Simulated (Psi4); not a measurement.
# r2SCAN/aug-cc-pVDZ run of AlH3Cl− (SMILES [H][Al-]([H])([H])[Cl])

Aim: the energy change on altering one bond length of AlH3Cl− at r2SCAN/aug-cc-pVDZ, from 2 runs. 

The calculation is run with Psi4 1.11.

6 further runs of the same task are left out: 4 that didn't finish, 2 set aside as unsound or not needed.

**1. The system as given**

AlH3Cl−: 5 atoms, total charge -1, spin state singlet. SMILES: `[H][Al-]([H])([H])[Cl]`. Geometry: a GFN2-xTB relaxation, a rough one for these elements and not checked as a minimum.

Bond lengths: Al1–Cl2 2.096 Å, Al1–H3 1.609 Å, Al1–H4 1.608 Å, Al1–H5 1.609 Å. Angles: Cl2–Al1–H3 107.0°, Cl2–Al1–H4 107.2°, Cl2–Al1–H5 107.4°, H3–Al1–H4 111.6°, H3–Al1–H5 111.7°, H4–Al1–H5 111.8°.

**2. A single-point energy at r2SCAN/aug-cc-pVDZ**

File job.inp:

```
memory 1600 MB

molecule {
  -1 1
  Al    -0.00462983     0.00079368    -0.25362014
  Cl     0.02617271    -0.03469537     3.70728361
  H      2.89524940     0.02207200    -1.16594212
  H     -1.46527474     2.52163164    -1.11576989
  H     -1.45151753    -2.50980196    -1.17193255
  units bohr
  symmetry c1
}

set puream true
set e_convergence 1e-09
set d_convergence 1e-08
set scf_type pk
set dft_radial_points 99
set dft_spherical_points 590

energy_value = energy('r2scan/aug-cc-pVDZ')
```

Run with:

```console
$ psi4 -n 1 job.inp job.out
```

job.out (excerpt; [...] marks lines left out):

```text
[...]
  Running in c1 symmetry.
[...]
  Nuclear repulsion =   78.229455211211572
[...]
  Multiplicity = 1
[...]
  Nalpha       = 17
  Nbeta        = 17
[...]
    Number of basis functions: 81
[...]
   @RKS iter   1:  -704.35196863097497   -3.23902e-01   4.67504e-03 ADIIS/DIIS
[...]
   @RKS iter  10:  -704.47822141191057   -6.13909e-12   5.47592e-09 DIIS
[...]
    Orbital Energies [Eh]
    ---------------------
    Doubly Occupied:
       1A   -100.988749     2A    -55.556687     3A     -9.154838
       4A     -6.895459     5A     -6.892106     6A     -6.892102
       7A     -3.851509     8A     -2.391887     9A     -2.387781
      10A     -2.387774    11A     -0.573273    12A     -0.207503
      13A     -0.121516    14A     -0.119545    15A     -0.119527
      16A     -0.056183    17A     -0.055857
[...]
  @RKS Final Energy:  -704.47822141191057
   => Energetics <=
    Nuclear Repulsion Energy =             78.2294552112115724
    One-Electron Energy =               -1137.4687234296366114
    Two-Electron Energy =                 402.9649900175044195
    DFT Exchange-Correlation Energy =     -48.2039432109900332
    Empirical Dispersion Energy =           0.0000000000000000
    VV10 Nonlocal Energy =                  0.0000000000000000
    Total Energy =                       -704.4782214119105674
[...]
 Multipole Moments:
 ------------------------------------------------------------------------------------
     Multipole            Electronic (a.u.)      Nuclear  (a.u.)        Total (a.u.)
 ------------------------------------------------------------------------------------
 L = 1.  Multiply by 2.5417464519 to convert [e a0] to [Debye]
 Dipole X            :          0.0314683           -0.0271630            0.0043053
 Dipole Y            :         -0.0556695            0.0423776           -0.0132918
 Dipole Z            :          5.5431212           -4.3269246            1.2161966
 Magnitude           :                                                    1.2162768
[...]
```

It took 26 s on 1 thread of Intel Xeon 6975P-C (Granite Rapids), shared host; peak memory 0.92 GiB.

**3. The distorted shape: energy and forces at r2SCAN/aug-cc-pVDZ**

File job.py:

```python
import psi4

psi4.set_memory('1600 MB')
psi4.set_num_threads(1)
psi4.set_output_file('output.dat', False)

molecule = psi4.geometry("""
-1 1
Al     0.42942514     0.75395159     0.02186602
Cl     0.46022768     0.71846253     3.98276977
H      3.32930437     0.77522991    -0.89045596
H     -1.03121977     3.27478955    -0.84028373
H     -1.45151753    -2.50980196    -1.17193255
units bohr
symmetry c1
""")

options = {'puream': True, 'e_convergence': 1e-09, 'd_convergence': 1e-08, 'scf_type': 'pk', 'dft_radial_points': 99, 'dft_spherical_points': 590}
psi4.set_options(options)

energy_value, wavefunction = psi4.gradient('r2scan/aug-cc-pVDZ', return_wfn=True)
print('gradient / Eh bohr^-1')
print(energy_value.np.round(6))
print(f'energy = {wavefunction.energy():.10f} Eh')
```

Run with:

```console
$ python job.py
```

output.dat (excerpt; [...] marks lines left out):

```text
[...]
  Running in c1 symmetry.
[...]
  Nuclear repulsion =   76.856035344019404
[...]
  Multiplicity = 1
[...]
  Nalpha       = 17
  Nbeta        = 17
[...]
    Number of basis functions: 81
[...]
   @RKS iter   1:  -704.34516990696386   -3.67243e-01   4.42411e-03 DIIS/ADIIS
[...]
   @RKS iter  11:  -704.45718045692615   -1.31877e-11   7.34160e-09 DIIS
[...]
  @RKS Final Energy:  -704.45718045692615
   => Energetics <=
    Nuclear Repulsion Energy =             76.8560353440194035
    One-Electron Energy =               -1134.1943757314195409
    Two-Electron Energy =                 401.0115462686541719
    DFT Exchange-Correlation Energy =     -48.1303863381802444
    Empirical Dispersion Energy =           0.0000000000000000
    VV10 Nonlocal Energy =                  0.0000000000000000
    Total Energy =                       -704.4571804569261531
[...]
 Multipole Moments:
 ------------------------------------------------------------------------------------
     Multipole            Electronic (a.u.)      Nuclear  (a.u.)        Total (a.u.)
 ------------------------------------------------------------------------------------
 L = 1.  Multiply by 2.5417464519 to convert [e a0] to [Debye]
 Dipole X            :          0.5706136           -0.2390379            0.3315757
 Dipole Y            :          0.8780223           -0.3252607            0.5527616
 Dipole Z            :          5.9349132           -4.4613975            1.4735157
 Magnitude           :                                                    1.6083334
[...]
  -Total Gradient:
     Atom            X                  Y                   Z
    ------   -----------------  -----------------  -----------------
       1        0.016551737911     0.028503597294     0.045174622542
       2        0.000570420735     0.001823506750    -0.042289393048
       3       -0.003309660852     0.002641159357     0.003739994208
       4        0.004154380777    -0.001701424828     0.003646945304
       5       -0.017827735733    -0.031031076663    -0.009968295194
[...]
```

On the terminal:

```text
gradient / Eh bohr^-1
[[ 0.016552  0.028504  0.045175]
 [ 0.00057   0.001824 -0.042289]
 [-0.00331   0.002641  0.00374 ]
 [ 0.004154 -0.001701  0.003647]
 [-0.017828 -0.031031 -0.009968]]
energy = -704.4571804569 Eh
```

Wall time 39 s (1 thread of Intel Xeon 6975P-C (Granite Rapids), shared host); peak memory 1.2 GiB.

**4. Summary of results**

At r2SCAN/aug-cc-pVDZ:

| quantity | value |
| --- | --- |
| first shape: total energy | -704.47822 Eh |
| first shape: HOMO energy | -1.52 eV |
| first shape: LUMO energy | 3.33 eV |
| first shape: HOMO–LUMO gap (to an unbound level, set by the basis) | 4.85 eV |
| distorted shape: total energy | -704.45718 Eh |
| distorted shape: HOMO energy | -1.19 eV |
| distorted shape: LUMO energy | 3.34 eV |
| distorted shape: HOMO–LUMO gap (to an unbound level, set by the basis) | 4.53 eV |
| distorted shape: largest force on an atom | 2.876 eV/Å |
| energy change with the Al1–H5 bond stretched from 1.609 to 2.091 Å | 0.573 eV |

**Reading.** With the Al1–H5 bond stretched from 1.609 to 2.091 Å the energy rises by 0.57 eV (13.2 kcal/mol). The first shape isn't relaxed at this level, so the change isn't measured from a minimum.
